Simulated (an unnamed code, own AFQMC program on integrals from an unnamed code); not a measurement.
## Atomization energy of C$_{4}$H$_{9}$AlO, singlet, worked out

```xyz
15

C    -2.0289   -1.9031    1.6380
C    -1.2982   -1.4074    0.6352
O    -0.5115   -0.3311    0.7410
Al    0.5462    0.5975   -0.2604
C     1.3935    2.0991    0.6406
C     0.7633    0.0420   -2.1202
H    -2.6481   -2.7862    1.4754
H    -2.0188   -1.4371    2.6261
H    -1.3211   -1.8902   -0.3553
H     1.9738    2.7392   -0.0422
H     0.6435    2.7303    1.1454
H     2.0796    1.7426    1.4278
H     1.1478   -0.9900   -2.1899
H    -0.2006    0.0514   -2.6574
H     1.4578    0.6926   -2.6750
```

Basis def2-SVP. Only valence electrons are correlated. AFQMC by an in-house program on the Cholesky factors that the unnamed code writes for its CCSD(T) run. ph-AFQMC/CISD is guided by a CISD state made of CCSD amplitudes; releasing the constraint for a short imaginary time cuts its bias at the price of noise, slowly where states lie close. ± is one standard error of the sampling.

Total energies in eV. CBS is CCSD(T) at the limit of def2-TZVPP/QZVPP (MP2 extrapolated, CCSD(T) minus MP2 added); the highest rung of each member is named.

Cautions: C₄H₉AlO (singlet): the released value is read at 0.60 1/Eh with a noise of 24 meV, more than in the cases checked (meV from the phaseless value at times in 1/Eh: -25 ± 17 at 0.20, 1 ± 18 at 0.40, -15 ± 24 at 0.60).

```tsv
member	count	CCSD(T)/def2-SVP	highest rung in def2-SVP	which	CCSD(T)/CBS
C (triplet)	+4	-1026.2885	-1026.2976	FCI	-1028.3711
O (triplet)	+1	-2036.4313	-2036.4367	FCI	-2041.0257
Al (doublet)	+1	-6580.6238	-6580.6306	FCI	-6583.4737
H (doublet)	+9	-13.5861	-13.5861	FCI	-13.6059
C₄H₉AlO, singlet	-1	-12902.9644	-12903.0687 ± 0.0245	released AFQMC	-12921.6429
```

**Question.** Work out the best estimate of the atomization energy: the CCSD(T)/CBS difference plus the step from CCSD(T) to the highest rung.

**Answer.** Sums with the counts: CCSD(T)/CBS 61.2060 eV, highest rung 58.5361 eV, CCSD(T)/def2-SVP 58.4804 eV. The step is 58.5361 − 58.4804 = 0.0557 eV, so the best estimate is 61.2060 + (0.0557) = 61.2617 eV = 1412.7 kcal/mol, with sampling noise 0.024 eV. The basis set is worth 2.726 eV of it. Zero-point, core-correlation and spin–orbit terms aren't in it. Past Ne the Hartree–Fock part of each CBS total tends to overshoot, since the cores don't follow the formula; that largely cancels in the difference.

Best estimates are given only where the step beyond CCSD(T) is under 0.3 eV and no member's determinant is very poor (T1 over 0.05, or 0.07 for open shells, ⟨S²⟩ too high by 0.3, two states mixed), so the hardest cases are missing from such tables.

Each member of a difference takes its own highest rung, so a best estimate needn't equal the limit plus the step of one row. Released energies are given only where the last usable release times agree within the noise; a slower fall can still hide under it.

Timing (inputs of 15 atoms), on AMD EPYC 7R13 (Zen 3): CCSD(T)/def2-SVP in the unnamed code, 4 s on one NVIDIA H100 GPU, with one thread; PBE/def2-SVP in the unnamed code, 5.5 s on one thread. The hosts and some GPUs were shared with other jobs. The unnamed code was a development build.
